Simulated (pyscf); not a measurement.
H₂Al–NH–SiH₃ + H₂O -> H₂N–SiH₃ + HO–AlH₂ (four-centre exchange; singlet surface; Al–N, H–O broken, H–N, Al–O formed). PySCF, gas phase, ωB97X-D3(BJ)/def2-SVP geometries. Energies in kJ/mol from the separated reactants.

```json
[
 {"level": "ωB97X-D3(BJ)/def2-TZVP", "barrier": "-62.3", "reaction energy": "-29.4"},
 {"level": "r²SCAN/def2-TZVP", "barrier": "-71.3", "reaction energy": "-36.7"},
 {"level": "PBE0-D3(BJ)/def2-TZVP", "barrier": "-67.8", "reaction energy": "-31.7"},
 {"level": "M06-2X/def2-TZVP", "barrier": "?", "reaction energy": "-33.5"},
 {"level": "ωB97M-D3(BJ)/def2-TZVP", "barrier": "-57.4", "reaction energy": "-36.1"},
 {"level": "HF/def2-TZVP", "barrier": "?", "reaction energy": "?"}
]
```

Task: What belongs in the gaps?

Result: 
- M06-2X/def2-TZVP, barrier: -64.6
- HF/def2-TZVP, barrier: -6.8
- HF/def2-TZVP, reaction energy: -42.5

On the reactant side the descent ends in an adduct with a Al–O contact, 85.9 kJ/mol under the separated species and 23.6 kJ/mol under the saddle at ωB97X-D3(BJ)/def2-TZVP. On the product side the descent ends in an adduct with a Al–N contact, 117.7 kJ/mol under the separated species and 84.7 kJ/mol under the saddle at ωB97X-D3(BJ)/def2-TZVP. At ωB97X-D3(BJ)/def2-TZVP, r²SCAN, PBE0-D3(BJ), M06-2X, ωB97M-D3(BJ)/def2-TZVP, HF the saddle lies under the separated reactants, which points to a path from their complex (located at ωB97X-D3(BJ) alone). At ωB97X-D3(BJ)/def2-TZVP, r²SCAN, PBE0-D3(BJ), M06-2X, ωB97M-D3(BJ) the saddle lies under the separated products, which points to a path from their complex (located at ωB97X-D3(BJ) alone). What is counted as formed (Al–O) is already present as a longer contact in the reactant adduct; forming that adduct is a step of its own. What is counted as broken (Al–N) persists as a longer contact in the product adduct; parting that adduct is a step of its own. One saddle was located; it need not be the lowest between these sides.
